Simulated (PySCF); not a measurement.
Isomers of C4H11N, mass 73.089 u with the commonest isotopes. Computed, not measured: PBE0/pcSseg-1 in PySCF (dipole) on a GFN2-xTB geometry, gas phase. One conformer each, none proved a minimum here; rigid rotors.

Task: Order these by rotational constant C, smallest first.
A. `[CH3:1][NH:2][CH:3]([CH3:4])[CH3:5]` with C1–N2–C3–C4 -74°
B. `[CH3:1][CH2:2][N:3]([CH3:4])[CH3:5]` with C1–C2–N3–C4 -68°
C. `C(C)(C)(N)C`
D. `[CH3:1][CH2:2][CH2:3][CH2:4][NH2:5]` with C1–C2–C3–C4 177°, C2–C3–C4–N5 66°, C3–C4–N5–H -63° and 56°
E. `[CH3:1][CH2:2][NH:3][CH2:4][CH3:5]` with C1–C2–N3–C4 178°, C2–N3–C4–C5 -178°
F. `[CH3:1][CH2:2][CH2:3][NH:4][CH3:5]` with C1–C2–C3–N4 174°, C2–C3–N4–C5 178°

Result: F (1960 MHz), E (2005 MHz), D (2158 MHz), A (2734 MHz), B (2798 MHz), C (4508 MHz).

Task: Order these by radius of gyration √(Σ m r²/M), smallest first.
A. `[CH3:1][CH2:2][N:3]([CH3:4])[CH3:5]` with C1–C2–N3–C4 -68°
B. `[CH3:1][NH:2][CH:3]([CH3:4])[CH3:5]` with C1–N2–C3–C4 -74°
C. `[CH3:1][CH2:2][NH:3][CH2:4][CH3:5]` with C1–C2–N3–C4 178°, C2–N3–C4–C5 -178°
D. `[CH3:1][CH2:2][CH2:3][CH2:4][NH2:5]` with C1–C2–C3–C4 177°, C2–C3–C4–N5 66°, C3–C4–N5–H -63° and 56°
E. `[CH3:1][CH2:2][CH2:3][NH:4][CH3:5]` with C1–C2–C3–N4 174°, C2–C3–N4–C5 178°
F. `CC(C)(C)N`

Result: F (1.504 Å), A (1.615 Å), B (1.634 Å), D (1.836 Å), C (1.882 Å), E (1.903 Å).

Task: Order these by out-of-plane moment Σ m c² = (Ia + Ib − Ic)/2, smallest first.
A. `[CH3:1][CH2:2][N:3]([CH3:4])[CH3:5]` with C1–C2–N3–C4 -68°
B. `CC(C)(C)N`
C. `[CH3:1][CH2:2][CH2:3][CH2:4][NH2:5]` with C1–C2–C3–C4 177°, C2–C3–C4–N5 66°, C3–C4–N5–H -63° and 56°
D. `[CH3:1][CH2:2][CH2:3][NH:4][CH3:5]` with C1–C2–C3–N4 174°, C2–C3–N4–C5 178°

Result: D (6.85 u·Å²), A (10.00 u·Å²), C (12.13 u·Å²), B (53.32 u·Å²).

| SMILES | point group | Ia (u·Å²) | Ib (u·Å²) | Ic (u·Å²) | κ | μa (D) | μb (D) | μc (D) |
| --- | --- | --- | --- | --- | --- | --- | --- | --- |
| CCN(C)C | C1 | 62.23 | 138.42 | 180.65 | -0.68 | 0.11 | 0.03 | 0.55 |
| CCCNC | – | 26.95 | 244.57 | 257.82 | -0.99 | 0.00 | 0.25 | 0.92 |
| CCNCC | Cs | 28.65 | 237.19 | 252.12 | -0.98 | 0.00 | 0.36 | 0.85 |
| CC(C)(C)N | Cs | 109.08 | 109.67 | 112.10 | 0.60 | 0.14 | 1.19 | 0.02 |
| CCCCN | C1 | 41.25 | 217.18 | 234.17 | -0.97 | 1.28 | 0.10 | 0.47 |
| CNC(C)C | C1 | 66.66 | 138.77 | 184.88 | -0.63 | 0.12 | 0.43 | 0.89 |

Run times: 5 timed runs behind this (PBE0/pcSseg-1 NMR shielding; inputs of 16 atoms) took 9 to 24 s of wall time each (median 13 s), on one thread (processor not recorded).
